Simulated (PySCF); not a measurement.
# C4H6N2: open-shell or spin-flip excitations

Programs: PySCF 2.14.0, with routines of our own; each step states its level. All values are computed. Atoms count from 0.

## 1. The starting structure

12 atoms, charge 0, multiplicity 1; geometry from: GFN2-xTB.

## 2. Open-shell or spin-flip excitations: collinear spin-flip TDA CAM-B3LYP/def2-SVPD

The job: settings as JSON, then the geometry in Å.

```
{"job": {"kind": "uabs", "xc": "CAM-B3LYP", "basis": "def2-SVPD", "nstates": 8, "spin_flip": true, "ref_mult": 3}, "charge": 0, "multiplicity": 1}
C      1.669472    -1.362031    -0.809085
C      0.672604    -0.529025    -0.525133
N      0.930542     0.753954    -0.105613
C      0.050689     1.502913     0.429918
N     -1.273825     1.255185     0.575114
C     -1.869317     0.312241     1.145589
H      1.484396    -2.366557    -1.144272
H      2.692663    -1.054254    -0.687042
H     -0.366788    -0.850921    -0.636904
H      0.339512     2.520939     0.670752
H     -1.394192    -0.385598     1.838683
H     -2.934559     0.202467     0.986686
```

Method: collinear spin-flip TDA CAM-B3LYP/def2-SVPD, vertical, gas phase, core orbitals frozen in the response.

Launch:

```
$ OMP_NUM_THREADS=1 python excited_run.py task.json out
```

The driver reads the jobs from task.json and runs them one after another.

**Question.** How long does this run take on 1 thread of Intel Xeon Platinum 8375C at 2.90GHz, shared host?

About 47 s.
